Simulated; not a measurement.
**hcp Be: work function of the (10-10) face by level of theory**

No measured value is used here.

```tsv
level (code)	value (eV)
PBE	4.50
PBEsol	4.55
r²SCAN	4.51
HSE06	4.49
```

Computed faces are unreconstructed and end on a closely spaced pair of atomic layers. The HSE06 slab has 12 atoms, the others 14, so HSE06's small differences from the other levels may come from slab thickness or k mesh. HSE06: exact exchange on metals is sensitive to the k mesh and can open a false gap. Values are at the level's own relaxed cell; HSE06 at the r²SCAN cell. The program's density-functional and Hartree–Fock values are scalar-relativistic unless marked +SOC, with PAW data made under PBE.

The program is a code for electronic structure.
